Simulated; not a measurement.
We consider zinc-blende AlSb, described by PBE-D3(BJ) (plane waves, PAW).

Run with plane-wave cutoff 520 eV, 10×10×10 k mesh, scalar-relativistic PAW data made under PBE.

Computed at the level's own relaxed cell.

Hill averages of the elastic tensor: K = 54.3 GPa, G = 29.4 GPa. Volume 29.062 Å³/atom, mean atomic mass 74.371 u.

Task: Work out the density, the sound velocities of a polycrystal and the elastic Debye temperature at this level.

Result: ρ = 1.66054 × 74.371/29.062 = 4.249 g/cm³. v_l = √[(K + 4G/3)/ρ] = 4.691 km/s and v_t = √(G/ρ) = 2.630 km/s. The mean follows from 3/v_m³ = 1/v_l³ + 2/v_t³: v_m = 2.927 km/s. Θ_D = (ħ/k_B) v_m (6π²/V)^(1/3) = 76.38 K Å s/km × 2.927 × 1.2678 Å⁻¹ = 283 K, counting all atoms of the cell.

Note: the dispersion coefficients are held fixed in the derivatives.
